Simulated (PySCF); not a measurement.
Gas-phase reaction: 2 CH3Cl + C3H3 (propargyl) ⇌ CHCl2 + C4H8 (1-butene)

Computed with PySCF and rigid-rotor harmonic-oscillator thermochemistry at 1 bar. S°(298 K) at PBE0/def2-TZVP differs from the NASA 1993 table for C4H8 (1-butene) (-15 J/mol/K); whether the harmonic model or the table's entry is off was not settled. † marks an energy on the PBE0/def2-TZVP geometry and frequencies; other levels use their own. CCSD(T) freezes the core. 6-31G* has spherical d functions here. Open shells (unrestricted): C3H3 (propargyl) (multiplicity 2), CHCl2 (multiplicity 2); the rest are closed-shell singlets. B3LYP is the form with VWN-RPA correlation. CHCl2: computed as isolated molecules; such fragments, hydroxides, amides, oligomers or adducts are transient or little studied in the gas. CCSD(T) isn't extrapolated to the basis-set limit. The harmonic model lacks anharmonicity and excited electronic states, which grow with temperature; levels with a mode under 35 cm⁻¹ are left out. Internal rotation in C4H8 (1-butene) is treated as a harmonic vibration of one conformer, which makes the entropy rough. Warning, large T1 diagnostic: C3H3 (propargyl) (CCSD(T)/def2-SVP†). Warning, spin contamination: C3H3 (propargyl) (CCSD(T)/def2-SVP†).

ΔH° and ΔS° at 298 K: B3LYP/6-31G* -82 kJ, -150 J/K; B3LYP/def2-TZVP† -75 kJ, -148 J/K; CCSD(T)/def2-SVP† -113 kJ, -148 J/K.

Problem. With the heat capacities included, give log10 K (1 bar) at 600, 1400, 1600, 2000, 2500 K from B3LYP/6-31G*, B3LYP/def2-TZVP†, CCSD(T)/def2-SVP†.

Solution. 
```
T (K)  B3LYP/6-31G*  B3LYP/def2-TZVP†  CCSD(T)/def2-SVP†
-----  ------------  ----------------  -----------------
600            -0.8              -1.2                2.1
1400           -4.7              -4.8               -3.4
1600           -5.0              -5.1               -3.9
2000           -5.5              -5.5               -4.5
2500           -5.8              -5.8               -5.0
```
